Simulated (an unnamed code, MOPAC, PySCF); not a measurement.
Dimer: H2S (SMILES S) (first 3 atoms) with H2S (SMILES S); geometry from B3LYP-D3(BJ)/def2-TZVP.
(charge 0, multiplicity 1):
```xyz
6

S     -0.53155    -0.17018    -0.04666
H      0.13574     0.98160    -0.22418
H      0.51172    -0.91038    -0.45543
S      1.08796    -0.44541     3.65564
H      0.43414    -0.35369     2.48101
H      0.00742    -0.92324     4.29279
```

Counterpoise-corrected where a basis set is named; no monomer relaxation.

Cores are frozen in the correlated methods. CBS: X⁻³ extrapolation of the correlation energy, Hartree–Fock from the larger set. The state that AM1 reach isn't checked.

Programs: unnamed code (Gaussian orbitals); MOPAC for AM1 (differences of heats of formation); PySCF for the dispersion terms. Values without a source in brackets are computed.

```tsv
level	interaction energy (kcal/mol)
AM1	-1.65
PBE-D4/def2-TZVPPD	-2.40
BLYP/def2-TZVPPD	-0.52
revPBE/def2-TZVPPD	-0.56
r2SCAN-D4/def2-TZVPPD	-1.77
B3LYP/def2-TZVPPD	-0.75
CAM-B3LYP-D3(BJ)/def2-TZVPPD	(withheld)
B2PLYP-D4/def2-TZVPPD	(withheld)
MP2/CBS(aug-cc-pV(T+d)Z, aug-cc-pV(Q+d)Z) + ΔCCSD(T)/aug-cc-pV(T+d)Z	-1.66
```

Question: Some entries are withheld; supply them.

Answer: 
- CAM-B3LYP-D3(BJ)/def2-TZVPPD, interaction energy (kcal/mol): -1.82
- B2PLYP-D4/def2-TZVPPD, interaction energy (kcal/mol): -1.61

The unnamed code is a program for electronic structure.
